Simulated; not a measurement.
TePb (rock salt, Fm-3m), PBEsol (plane waves, PAW), all energies at zero smearing, with the estimated change up to a 700 eV cutoff added, with one set of potentials and settings (totals compare only within such a set). Cell of 2 atoms (1 Te, 1 Pb): -18657.192 eV.

| element | reference phase | E (eV/atom) |
|---|---|---|
| Te | P3_121, 3 atoms in the cell | -6901.5142 |
| Pb | Fm-3m, 1 atoms in the cell | -11754.9486 |

Formation energy per atom, worked out: (-18657.192 − 1×(-6901.5142) − 1×(-11754.9486))/2 = -0.364 eV/atom (-35 kJ per mol of atoms), at 0 K, without zero-point energy or fitted corrections.

Measured, for comparison: ΔH_f (eV/atom) -0.37 [room temperature; 298 K; as given in CRC Handbook of Chemistry and Physics, Standard Thermodynamic Properties of Chemical Substances] against -0.36. The calculation is for a static lattice.

Symmetry was held in the PBEsol relaxation. The references are the lowest solids computed at this level, not always the standard phases. Spin–orbit coupling is left out wherever it is not named.

Potentials: the later of the program's two PAW sets.
